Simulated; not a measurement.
Consider the substitution at a C–C bond: `C=C=C(C)C` + HCl → `C=C=C(C)Cl` + CH₄.

Isolated molecules relaxed with PBE0-D4/def2-TZVP; ΔE leaves out vibrations. CCSD(T)/CBS adds triple-zeta CCSD(T) − MP2 to the extrapolated MP2 energy (def2 sets, frozen cores). This one scheme is used for every species. Functionals use def2-TZVPP.

CCSD(T)/CBS gives +5.4 kcal/mol.

(1) Another level gave +4.7 kcal/mol. Which?
A. r2SCAN0/def2-TZVPP
B. CCSD(T)/def2-TZVPP
C. PBE-D4/def2-TZVPP
D. BLYP/def2-TZVPP

(2) What do rigid-rotor, harmonic-oscillator terms from PBE0-D4/def2-TZVP frequencies (298.15 K, 1 bar) make of the CCSD(T)/CBS value? (Estimate.)

Largest T1 diagnostic among the species: 0.011.

Results:

(1) A. r2SCAN0 4.7, PBE-D4 3.2, CCSD(T)/def2-TZVPP 5.7, BLYP 2.2 kcal/mol.

(2) The program gave: ΔZPE = +0.6 kcal/mol, ΔH = +6.0 kcal/mol, ΔS = 4 J/(mol·K), ΔG = +5.8 kcal/mol.

In def2-TZVPP, CCSD(T) changes the Hartree–Fock value by −0.8 kcal/mol (the triples alone add −0.6 kcal/mol) and MP2 changes it by −1.3 kcal/mol. From PBE to PBE0 (25 % exact exchange), in def2-TZVPP and without D4, ΔE moves by +1.5 kcal/mol.

CCSD(T)/CBS has its own doubt, a few kJ/mol and more with outer-core shells, so smaller differences from it don't rank the levels.

Wall times of runs on species here (2 to 13 atoms): PBE-D4/def2-TZVPP single point (4 runs), 0.25 to 3.3 s each; PBE0-D4/def2-TZVP vibrational analysis (4 runs), 1.5 s to 3.1 min each. They ran on 2 to 4 threads of Arm Neoverse N1 or Arm Neoverse V1 (where recorded). Some hosts were shared, so the times are rough. The program was a development build.
